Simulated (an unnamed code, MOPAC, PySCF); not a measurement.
Noncovalent pair: CH4 (SMILES C) (first 5 atoms) with C2H4 (SMILES C=C); geometry from B3LYP-D3(BJ)/def2-TZVP, rigid monomers moved along the line of their centres of mass till C1···H10 is 3.46 Å.
(charge 0, multiplicity 1):
```xyz
11

C     -0.0239     0.0088    -0.1042
H     -0.3670     1.0058    -0.3776
H      0.8961     0.0877     0.4735
H     -0.7879    -0.4864     0.4934
H      0.1627    -0.5701    -1.0077
C      0.2440    -0.6337     4.1770
C     -0.1930     0.6148     4.1067
H      0.4208    -1.1229     5.1273
H      0.4430    -1.2172     3.2865
H     -0.3691     1.1026     3.1560
H     -0.3921     1.1994     4.9968
```

Monomers are frozen at their geometry in the pair; levels with a basis set take the counterpoise correction. Rows marked so take none.

Frozen-core correlation. Rows in 3-21G, 6-311+G**, 6-31G* carry no dispersion term and start afresh at each structure (6-31G* with six Cartesian d functions). MP2/6-31G* freezes PySCF's default core. The state that AM1, PM6 reach isn't checked.

Codes used: the unnamed code with Gaussian orbitals; MOPAC for AM1, PM6 (differences of heats of formation); PySCF for 3-21G rows, 6-311+G** rows, 6-31G* rows. Values without a source in brackets are computed.

```csv
level,interaction energy (kcal/mol)
AM1,0.05
PM6,-0.14
HF/6-31G* (no counterpoise),-0.05
HF/aug-cc-pVDZ,0.06
B3LYP/3-21G (no counterpoise),[?]
B3LYP/6-311+G** (no counterpoise),0.11
B3LYP/def2-TZVPPD,0.12
MP2/6-31G* (no counterpoise),-0.43
SCS-MP2/aug-cc-pVTZ,-0.45
```

### Question
Fill in the missing entries.

### Answer

- B3LYP/3-21G (no counterpoise), interaction energy (kcal/mol): -0.23
